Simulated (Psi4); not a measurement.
**CH4O2 (methanediol): M06-2X/cc-pVQZ (density fitting, sweep point 3)**

Aim: the vertical electron affinity of CH4O2 (methanediol) at M06-2X/cc-pVQZ (density fitting, sweep point 3), from 2 runs. 

Program for the calculation: Psi4 1.11.

### 1 The molecule

CH4O2: 7 atoms, total charge 0, spin state singlet. SMILES: `OCO`. The coordinates come from a PBE0-D4/def2-TZVP relaxation. This is a higher conformer, about 15 kJ/mol above the lowest found by a separate search.

Bond lengths: O1–C2 1.397 Å, C2–O3 1.397 Å, O1–H4 0.960 Å, C2–H5 1.100 Å, C2–H6 1.090 Å, O3–H7 0.960 Å. Angles: O1–C2–O3 114.1°, O1–C2–H5 110.6°, O1–C2–H6 106.0°, O3–C2–H5 110.6°, O3–C2–H6 106.0°, C2–O1–H4 109.5°, C2–O3–H7 109.5°, H5–C2–H6 109.4°.

### 2 A single-point energy at M06-2X/cc-pVQZ (density fitting, sweep point 3)

The input, run.py:

```python
import psi4

psi4.set_memory('1600 MB')
psi4.set_num_threads(1)
psi4.set_output_file('psi4.out', False)

geom = psi4.geometry("""
O     -1.179670    -0.442480    -0.114040
C     -0.056830     0.262760     0.326010
O      1.123360    -0.484850     0.321120
H     -1.170080    -0.494150    -1.073060
H      0.069750     1.188620    -0.253590
H     -0.249370     0.512030     1.369080
H      1.462850    -0.541920    -0.575520
symmetry c1
""")

options = {'puream': True, 'scf_type': 'df', 'dft_radial_points': 99, 'dft_spherical_points': 590}
psi4.set_options(options)

energy_value = psi4.energy('m06-2x/cc-pVQZ')
print(f'total energy {energy_value:.8f} hartree = {energy_value * 27.211386:.5f} eV')
```

Started as:

```sh
python run.py
```

psi4.out:

```text
[...]
  Running in c1 symmetry.
[...]
  Nuclear repulsion =   81.552904967024205
[...]
  Multiplicity = 1
[...]
  Nalpha       = 13
  Nbeta        = 13
[...]
    Number of basis functions: 285
[...]
   @DF-RKS iter   1:  -190.78999171855978   -3.72367e-01   2.37067e-03 ADIIS/DIIS
[...]
   @DF-RKS iter   7:  -190.96098805818210   -2.31021e-07   4.90933e-07 DIIS
[...]
    Orbital Energies [Eh]
    ---------------------
    Doubly Occupied:
       1A    -19.631643     2A    -19.631630     3A    -10.636972
       4A     -1.192779     5A     -1.127233     6A     -0.774745
       7A     -0.612265     8A     -0.610841     9A     -0.546948
      10A     -0.465457    11A     -0.429760    12A     -0.381819
      13A     -0.377126
[...]
  @DF-RKS Final Energy:  -190.96098805818210
   => Energetics <=
    Nuclear Repulsion Energy =             81.5529049670242046
    One-Electron Energy =                -422.6133409913707055
    Two-Electron Energy =                 161.6920071356108792
    DFT Exchange-Correlation Energy =     -11.5925591694465098
    Empirical Dispersion Energy =           0.0000000000000000
    VV10 Nonlocal Energy =                  0.0000000000000000
    Total Energy =                       -190.9609880581820960
[...]
 Multipole Moments:
 ------------------------------------------------------------------------------------
     Multipole            Electronic (a.u.)      Nuclear  (a.u.)        Total (a.u.)
 ------------------------------------------------------------------------------------
 L = 1.  Multiply by 2.5417464519 to convert [e a0] to [Debye]
 Dipole X            :         -0.0326844            0.2207780            0.1880936
 Dipole Y            :         -1.0012489            1.4804944            0.4792455
 Dipole Z            :          0.0750321           -1.0222805           -0.9472484
 Magnitude           :                                                    1.0781164
[...]
```

Standard output:

```text
total energy -190.96098806 hartree = -5196.31316 eV
```

Wall time 2.7 min (1 thread of Intel Xeon at 2.70GHz, shared host); peak memory 1.4 GiB.

### 3 The doublet anion at the same level

The input, run.py:

```python
import psi4

psi4.set_memory(1600000000)
psi4.set_num_threads(1)
psi4.set_output_file('ch4o2.out', False)

m = psi4.geometry("""
-1 2
O     -1.179670    -0.442480    -0.114040
C     -0.056830     0.262760     0.326010
O      1.123360    -0.484850     0.321120
H     -1.170080    -0.494150    -1.073060
H      0.069750     1.188620    -0.253590
H     -0.249370     0.512030     1.369080
H      1.462850    -0.541920    -0.575520
symmetry c1
""")

psi4.set_options({
    'basis': 'cc-pVQZ',
    'reference': 'uks',
    'puream': True,
    'scf_type': 'df',
    'dft_radial_points': 99,
    'dft_spherical_points': 590,
    'maxiter': 100,
})

E, wfn = psi4.energy('M06-2X', molecule=m, return_wfn=True)
print(f'M06-2X energy: {E:.10f} Eh')
```

Started as:

```sh
python run.py
```

ch4o2.out:

```text
[...]
  Running in c1 symmetry.
[...]
  Nuclear repulsion =   81.552904967024205
[...]
  Multiplicity = 2
[...]
  Nalpha       = 14
  Nbeta        = 13
[...]
    Number of basis functions: 285
[...]
   @DF-UKS iter   1:  -190.60263649204634   -1.85012e-01   2.78846e-03 ADIIS/DIIS
[...]
   @DF-UKS iter   9:  -190.89534421831252   -8.07955e-07   6.91888e-07 DIIS
[...]
   @S^2 Observed:                7.509755561E-01
[...]
    Orbital Energies [Eh]
    ---------------------
    Alpha Occupied:
       1A    -19.428527     2A    -19.428462     3A    -10.439102
       4A     -0.991800     5A     -0.926561     6A     -0.579060
       7A     -0.412389     8A     -0.411798     9A     -0.352746
      10A     -0.268781    11A     -0.236402    12A     -0.184168
      13A     -0.179198    14A      0.104790
    Alpha Virtual:
      15A      0.235620    16A      0.237748    17A      0.268261
      18A      0.346944    19A      0.364146    20A      0.412350
      21A      0.493432    22A      0.503558    23A      0.518597
      24A      0.524094    25A      0.525353    26A      0.545083
[...]
  @DF-UKS Final Energy:  -190.89534421831252
   => Energetics <=
    Nuclear Repulsion Energy =             81.5529049670242046
    One-Electron Energy =                -427.7183680310365617
    Two-Electron Energy =                 166.9461912042515053
    DFT Exchange-Correlation Energy =     -11.6760723585516910
    Empirical Dispersion Energy =           0.0000000000000000
    VV10 Nonlocal Energy =                  0.0000000000000000
    Total Energy =                       -190.8953442183125162
[...]
 Multipole Moments:
 ------------------------------------------------------------------------------------
     Multipole            Electronic (a.u.)      Nuclear  (a.u.)        Total (a.u.)
 ------------------------------------------------------------------------------------
 L = 1.  Multiply by 2.5417464519 to convert [e a0] to [Debye]
 Dipole X            :         -0.4696438            0.2207780           -0.2488658
 Dipole Y            :         -1.3915053            1.4804944            0.0889892
 Dipole Z            :          2.3455782           -1.0222805            1.3232977
 Magnitude           :                                                    1.3494332
[...]
```

The script printed:

```text
M06-2X energy: -190.8953442183 Eh
```

Run time: 5.7 min. Hardware: 1 thread of Intel Xeon at 2.70GHz, shared host; peak memory 1.4 GiB.

### 4 Results

At M06-2X/cc-pVQZ (density fitting, sweep point 3):

```
                                         quantity          value
                      singlet CH4O2: total energy  -190.96099 Eh
                     singlet CH4O2: dipole moment         2.74 D
                       singlet CH4O2: HOMO energy      -10.26 eV
                       singlet CH4O2: LUMO energy        0.72 eV
                     singlet CH4O2: HOMO–LUMO gap       10.99 eV
                      doublet anion: total energy  -190.89534 Eh
doublet anion: HOMO energy (highest over α and β)        2.85 eV
 doublet anion: LUMO energy (lowest over α and β)        3.53 eV
                              doublet anion: ⟨S²⟩          0.751
vertical electron affinity (to the doublet anion)      -1.786 eV
```

The anion lies 1.79 eV (41 kcal/mol) above the neutral: the electron isn't bound at this level, and such a value depends on the basis. Without diffuse functions anions come out too high. The HOMO (doublet anion) lies at positive energy, 2.85 eV; only total energies tell whether the electron is bound.
